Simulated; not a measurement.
**How the cohesive energy of ZrO2 (P2₁/c, No. 14) moves with the method**

No measured value is used here.

```tsv
level (code)	value (eV/atom)	cell (Å³/atom)
LDA	8.84	11.35
BLYP	7.27	12.38
PBE	7.57	12.02
PBEsol	8.05	11.63
revPBE	7.11	12.21
PBE-D3(BJ)	7.81	11.78
PBE-D4	7.76	11.81
PBEsol-D3(BJ)	8.28	11.37
rVV10	7.77	12.16
r²SCAN	7.53	11.80
r²SCAN-D4	7.61	11.72
HSE06	7.32	11.71
```

Free atoms are spin-polarised, in the lowest state found; at levels without +SOC their spin–orbit coupling is left out.  For Zr that state has two unpaired electrons under LDA, BLYP and PBE, as in the real atom, but four under PBEsol and revPBE, so differences between these levels also hold a change of the atom's state. BLYP, HSE06: the free atom's electronic state is in doubt. Each level is taken at its own relaxed cell. Cutoffs and k meshes differ between the levels. The program's density-functional and Hartree–Fock values are scalar-relativistic unless marked +SOC, with PAW data made under PBE.

The program is an electronic-structure code.
